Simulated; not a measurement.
We consider antifluorite Mg2Si, described by r²SCAN (PAW).

Numerical settings: plane-wave cutoff 600 eV, 10×10×10 k mesh, finite displacements, scalar-relativistic PAW data made under PBE.

Computed at the level's own relaxed cell.

Harmonic phonon frequencies (cm⁻¹; i marks an imaginary mode; at Γ without the LO shift):

```json
[
 {"q point": "Γ", "frequencies": "0 0 0 265 265 265 285 285 285"},
 {"q point": "X", "frequencies": "158 163 163 185 185 287 304 304 344"},
 {"q point": "L", "frequencies": "126 126 212 228 228 290 290 291 298"}
]
```

No imaginary mode appears at these points.
